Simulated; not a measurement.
Input (B3LYP-D3(BJ)/def2-TZVP):

Input:
```yaml
crystal:
  periodic: [false, false, false]
  atoms:
    - {symbol: C, position_ang: [-0.09381245, -0.91650534, -0.07128985]}
    - {symbol: S, position_ang: [-0.16859654, -0.23005216, 1.49863403]}
    - {symbol: C, position_ang: [-0.13808587, 0.53688809, -0.16216958]}
    - {symbol: H, position_ang: [0.66749396, -1.59583806, -0.40008208]}
    - {symbol: H, position_ang: [0.74194853, 1.12720258, -0.40470109]}
    - {symbol: H, position_ang: [-1.07492360, 1.00730300, -0.43252247]}
basis:
  gaussian:
    orbitals: def2-TZVP
hamiltonian:
  xc: b3lyp
  dispersion: d3bj
magnetization: {spin_polarized: true, initial_magnetization: 1}
relax: {f_tol: 0.002, max_steps: 150}
```

End of the output:

```
763 factors; their error is unknown
mean field: 0.44 GiB planned
mean field -12957.40617394 eV, -476.1758940469 hartree, gradient 1.1e-5 eV, S^2 0.755778; 0 other end points of the search recorded, 0 dependent functions left out
the calculation of the forces begins
reference -12957.40638343 eV, -476.1759017454 hartree; 16, 15 occupied and 101, 102 virtual orbitals, 763 factors
relax step   4: F+E_penalty+E_count = -12957.59427926 eV  Δ(F+E_penalty+E_count) = -4.241e-4 eV  max|allowed force component| = 3.858e-2 eV/Å  Δτ_max = 0.0040 Å  (36 SCF iters, accepted)
these checks for a lower state are left out or cut short: starts, cluster_reference, orbital_swaps, neighbouring_geometries, increment
integrals: 0.03 GiB planned
763 factors; their error is unknown
mean field: 0.44 GiB planned
mean field -12957.40623676 eV, -476.1758963556 hartree, gradient 1.1e-5 eV, S^2 0.755782; 0 other end points of the search recorded, 0 dependent functions left out
the calculation of the forces begins
reference -12957.40644621 eV, -476.1759040526 hartree; 16, 15 occupied and 101, 102 virtual orbitals, 763 factors
relax step   5: F+E_penalty+E_count = -12957.59434995 eV  Δ(F+E_penalty+E_count) = -7.069e-5 eV  max|allowed force component| = 9.477e-3 eV/Å  Δτ_max = 0.0019 Å  (37 SCF iters, accepted)
these checks for a lower state are left out or cut short: starts, cluster_reference, orbital_swaps, neighbouring_geometries, increment
integrals: 0.03 GiB planned
763 factors; their error is unknown
mean field: 0.44 GiB planned
mean field -12957.40624707 eV, -476.1758967346 hartree, gradient 1.1e-5 eV, S^2 0.755776; 0 other end points of the search recorded, 0 dependent functions left out
the calculation of the forces begins
reference -12957.40645653 eV, -476.1759044318 hartree; 16, 15 occupied and 101, 102 virtual orbitals, 763 factors
relax step   6: F+E_penalty+E_count = -12957.59435491 eV  Δ(F+E_penalty+E_count) = -4.953e-6 eV  max|allowed force component| = 3.362e-3 eV/Å  Δτ_max = 0.0012 Å  (36 SCF iters, accepted)
these checks for a lower state are left out or cut short: starts, cluster_reference, orbital_swaps, neighbouring_geometries, increment
integrals: 0.03 GiB planned
763 factors; their error is unknown
mean field: 0.44 GiB planned
mean field -12957.40624817 eV, -476.1758967747 hartree, gradient 1.1e-5 eV, S^2 0.755778; 0 other end points of the search recorded, 0 dependent functions left out
the calculation of the forces begins
reference -12957.40645762 eV, -476.1759044718 hartree; 16, 15 occupied and 101, 102 virtual orbitals, 763 factors
relax step   7: F+E_penalty+E_count = -12957.59435580 eV  Δ(F+E_penalty+E_count) = -8.936e-7 eV  max|allowed force component| = 1.294e-3 eV/Å  Δτ_max = 0.0006 Å  (37 SCF iters, accepted)
integrals: 0.03 GiB planned
763 factors; their error is unknown
mean field: 0.44 GiB planned
mean field evaluation 64: about -12920.0333 eV, gradient 8.1e1 eV
mean field -12957.40624816 eV, -476.1758967747 hartree, gradient 7.0e-5 eV, S^2 0.755778; 1 other end points of the search recorded, 0 dependent functions left out
the calculation of the forces begins
reference -12957.40645762 eV, -476.1759044718 hartree; 16, 15 occupied and 101, 102 virtual orbitals, 763 factors
Total energy: -12957.59456525 eV, -476.1828172999 hartree
Atom 0 at    -0.072048    -0.904740    -0.058346 Å, force    -0.001256     0.000769    -0.000394 eV/Å
Atom 1 at    -0.171193    -0.227166     1.524916 Å, force     0.000825     0.000041     0.000588 eV/Å
Atom 2 at    -0.141667     0.541821    -0.166907 Å, force     0.000342    -0.001295    -0.000386 eV/Å
Atom 3 at     0.656579    -1.612463    -0.425221 Å, force     0.000103     0.000188     0.000093 eV/Å
Atom 4 at     0.743617     1.128222    -0.397280 Å, force     0.000050     0.000567     0.000713 eV/Å
Atom 5 at    -1.081264     1.003325    -0.449293 Å, force    -0.000064    -0.000272    -0.000615 eV/Å
Dipole moment:     0.128201     0.127766    -0.221161 e Å
```
